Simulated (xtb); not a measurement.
xtb input (GFN1-xTB):

```bash
xtb mol.xyz --gfn 1 --sp --chrg 0 --uhf 0
```
mol.xyz:
```
4

B      0.00000000    -0.00000000    -0.00000000
Cl     0.00508444     1.74500655    -0.02473757
Cl     1.50850421    -0.87734968    -0.01892724
Cl    -1.51358865    -0.86765687     0.04366481
```

End of the output:

```
         :::::::::::::::::::::::::::::::::::::::::::::::::::::
         ::                     SUMMARY                     ::
         :::::::::::::::::::::::::::::::::::::::::::::::::::::
         :: total energy             -14.267880551130 Eh    ::
         :: gradient norm              0.002725583465 Eh/a0 ::
         :: HOMO-LUMO gap              5.414804302735 eV    ::
         ::.................................................::
         :: SCC energy               -14.307440636236 Eh    ::
         :: -> electrostatic           0.012171005937 Eh    ::
         :: repulsion energy           0.041250161931 Eh    ::
         :: dispersion energy         -0.001690076825 Eh    ::
         :: halogen bond corr.         0.000000000000 Eh    ::
         :: add. restraining           0.000000000000 Eh    ::
         :: total charge               0.000000000000 e     ::
         :::::::::::::::::::::::::::::::::::::::::::::::::::::

           -------------------------------------------------
          |                Property Printout                |
           -------------------------------------------------

    * Orbital Energies and Occupations

         #    Occupation            Energy/Eh            Energy/eV
      -------------------------------------------------------------
         1        2.0000           -0.9388675             -25.5479
         2        2.0000           -0.9388675             -25.5479
         3        2.0000           -0.9360098             -25.4701
         4        2.0000           -0.6242881             -16.9877
         5        2.0000           -0.5485692             -14.9273
         6        2.0000           -0.5485692             -14.9273
         7        2.0000           -0.5348130             -14.5530
         8        2.0000           -0.4887830             -13.3005
         9        2.0000           -0.4887830             -13.3005
        10        2.0000           -0.4829916             -13.1429
        11        2.0000           -0.4829916             -13.1429
        12        2.0000           -0.4767775             -12.9738 (HOMO)
        13                         -0.2777871              -7.5590 (LUMO)
        14                         -0.2057387              -5.5984
        15                         -0.1256869              -3.4201
        16                         -0.1256869              -3.4201
        17                         -0.0680851              -1.8527
Note: The following floating-point exceptions are signalling: IEEE_DENORMAL
normal termination of xtb
        18                         -0.0680836              -1.8526
        19                         -0.0680836              -1.8526
        20                         -0.0658430              -1.7917
        21                         -0.0658430              -1.7917
        22                         -0.0644095              -1.7527
        23                         -0.0630553              -1.7158
       ...                                ...                  ...
        31                          0.3963196              10.7844
      -------------------------------------------------------------
                  HL-Gap            0.1989904 Eh            5.4148 eV
             Fermi-level           -0.3772823 Eh          -10.2664 eV

  Mulliken/CM5 charges         n(s)   n(p)   n(d)
     1B     0.43297  0.21069   0.937  1.630  0.000
     2Cl   -0.14432 -0.07023   1.925  5.233 -0.014
     3Cl   -0.14432 -0.07023   1.925  5.233 -0.014
     4Cl   -0.14432 -0.07023   1.925  5.233 -0.014

Wiberg/Mayer (AO) data.
largest (>0.10) Wiberg bond orders for each atom

 ---------------------------------------------------------------------------
     #   Z sym  total        # sym  WBO       # sym  WBO       # sym  WBO
 ---------------------------------------------------------------------------
     1   5 B    3.362 --     3 Cl   1.121     2 Cl   1.121     4 Cl   1.121
     2  17 Cl   1.231 --     1 B    1.121
     3  17 Cl   1.231 --     1 B    1.121
     4  17 Cl   1.231 --     1 B    1.121
 ---------------------------------------------------------------------------

Topologies differ in total number of bonds
Writing topology from bond orders to xtbtopo.mol

 dipole moment from electron density (au)
     X       Y       Z
   0.0000  -0.0000  -0.0000  total (Debye):    0.000

           -------------------------------------------------
          | TOTAL ENERGY              -14.267880551130 Eh   |
          | GRADIENT NORM               0.002725583465 Eh/α |
          | HOMO-LUMO GAP               5.414804302735 eV   |
           -------------------------------------------------

------------------------------------------------------------------------
------------------------------------------------------------------------
 total:
 SCF:
```
